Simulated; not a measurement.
Input file:

```yaml
crystal:
  periodic: [false, false, false]
  atoms:
    - {symbol: Si, position_ang: [0.000000, 0.000000, 0.000000]}
    - {symbol: Cl, position_ang: [0.000000, 0.000000, 7.038000]}
basis:
  gaussian: {orbitals: 6-31G}
magnetization: {spin_polarized: false, initial_magnetization: 1}
correlation: {active_space: {window: {electrons: 3, orbitals: 3}, states: [{multiplicity: 2, irrep: E1u, weights: [1]}]}}
```

```sh
$ dft run in.yaml --threads 1 --pin off --events-out ev --progress --plain --max-ram 2393MiB
```

Q: One thing in this input was set wrong on purpose, beside settings that are merely unusual. What is the gravest fault, and what does the program do?

A: Irrep not in the group. How the run ends: stopped by an error.
```
454 factors; integrals over basis functions are off by at most 3.0e-8 eV
mean field evaluation 1: about -20356.3589 eV, gradient 1.9e1 eV
mean field evaluation 2: about -20356.3589 eV, gradient 1.9e1 eV
mean field evaluation 4: about -20357.3358 eV, gradient 1.4e1 eV
mean field evaluation 8: about -20357.0292 eV, gradient 1.7e1 eV
mean field evaluation 16: about -20359.8862 eV, gradient 3.0e-6 eV
mean field evaluation 32: about -20359.8893 eV, gradient 1.7e-4 eV
mean field evaluation 64: about -20359.8819 eV, gradient 1.1e-6 eV
mean field evaluation 96: about -20359.8876 eV, gradient 1.3e-2 eV
mean field evaluation 128: about -20359.8880 eV, gradient 5.0e-3 eV
mean field evaluation 160: about -20359.8893 eV, gradient 1.1e-3 eV
mean field evaluation 192: about -20359.8819 eV, gradient 3.2e-2 eV
mean field evaluation 224: about -20359.8893 eV, gradient 2.8e-3 eV
mean field evaluation 256: about -20359.8862 eV, gradient 5.8e-4 eV
mean field evaluation 288: about -20359.8865 eV, gradient 2.3e-2 eV
mean field -20359.88927932 eV, -748.2121305866 hartree, gradient 2.7e-6 eV, S^2 0.750000; 21 other end points of the search recorded, 0 dependent functions left out
reference -20359.88927932 eV, -748.2121305866 hartree; 16, 15 occupied and 10, 11 virtual orbitals, 454 factors
Error: the irrep E1u is not accepted for these orbitals, which take A1, B1, B2, A2, or 1 to 4
```

Run time: the calculation behind this (2 atoms in its input) lasted 0.6 s of wall time on one thread of AMD EPYC 9R45. The host was shared, and the program was a development build.
